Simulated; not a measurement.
Input file for the program: R-PBE0/def2-TZVPP on C2H6OS (SMILES CS(C)=O).

Input:
```yaml
crystal:
  periodic: [false, false, false]
  atoms:
    - {symbol: C, position_ang: [-1.36442589, 0.12018337, -0.06648577]}
    - {symbol: S, position_ang: [0.14351483, -0.27868085, -0.99834429]}
    - {symbol: C, position_ang: [1.31589356, 0.26788032, 0.27765206]}
    - {symbol: O, position_ang: [0.23211797, -1.76369041, -1.05101626]}
    - {symbol: H, position_ang: [-2.20392510, -0.20894811, -0.67610425]}
    - {symbol: H, position_ang: [-1.35292521, -0.42540859, 0.87703502]}
    - {symbol: H, position_ang: [-1.42449530, 1.19606155, 0.09973233]}
    - {symbol: H, position_ang: [2.31215745, 0.03816183, -0.09576333]}
    - {symbol: H, position_ang: [1.21690460, 1.34185151, 0.43732702]}
    - {symbol: H, position_ang: [1.12518307, -0.28741062, 1.19596748]}
basis:
  gaussian:
    orbitals: def2-TZVPP
hamiltonian:
  xc: {name: PBE0}
scf: {lower_state_search: off}
```

It printed:

```
WARN dft: RAYON_NUM_THREADS=1 ignored (pool sized by the plan → 1); use --threads N
Functional definition: PBE0
these checks for a lower state are left out or cut short: stability, starts, cluster_reference, orbital_swaps, neighbouring_geometries, increment
integrals: 0.13 GiB planned
1180 factors; their error is unknown
mean field: 1.17 GiB planned
mean field evaluation 1: about -15036.9320 eV, gradient 7.3e1 eV
mean field evaluation 2: about -15023.9170 eV, gradient 1.1e2 eV
mean field evaluation 4: about -15047.0478 eV, gradient 5.3e0 eV
mean field evaluation 8: about -15047.1043 eV, gradient 7.4e-2 eV
mean field evaluation 16: about -15047.1100 eV, gradient 1.1e-5 eV
mean field -15047.10996464 eV, -552.9710919030 hartree, gradient 3.0e-6 eV, S^2 0.000000; 0 other end points of the search recorded, 0 dependent functions left out
reference -15047.10999247 eV, -552.9710929257 hartree; 21, 21 occupied and 198, 198 virtual orbitals, 1180 factors
Total energy: -15047.10999247 eV, -552.9710929257 hartree
Checks for a lower state left out: stability, starts, cluster_reference, orbital_swaps, neighbouring_geometries, increment
```

Self-consistency was reached.

Cost: very roughly 2.6 core-seconds.
